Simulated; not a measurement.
Black phosphorus, treated with PBE-D4 (PAW).

Rigid layers of the crystal as relaxed at this level are moved apart or together:

| run | layer repeat (Å) | energy against free layers (meV/Å²) |
|---|---|---|
| 1 | 4.94 | -36.37 |
| 2 | 5.09 | -37.88 |
| 3 | 5.24 | -37.21 |
| 4 | 5.44 | -34.21 |
| 5 | 5.74 | -27.89 |
| 6 | 6.24 | -18.04 |
| 7 | 7.24 | -7.16 |
| 8 | 9.24 | -1.41 |

The lowest energy of these points lies at a layer repeat of 5.09 Å.
